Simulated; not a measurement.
## C (hexagonal diamond, lonsdaleite; P6₃/mmc, No. 194; start mp-47): properties by level of theory

```csv
level (code),lattice constant a (Å),lattice parameter c (Å)
PBE,2.512,4.180
PBEsol,(withheld),4.161
PBE-D3(BJ),2.501,4.163
PBE-D4,2.501,4.164
```

**Question.** Fill in the missing entries.

**Answer.** 
- PBEsol, lattice constant a (Å): 2.499

Caveats: the relaxation could not lower the start's symmetry, so the cell can be a saddle point above a distorted one (PBE, PBEsol, PBE-D3(BJ), PBE-D4). The program's density-functional and Hartree–Fock values are scalar-relativistic unless marked +SOC, with PAW data made under PBE.

The start mp-47 is a Materials Project structure. Graphite has the same space group but is a different, layered phase.
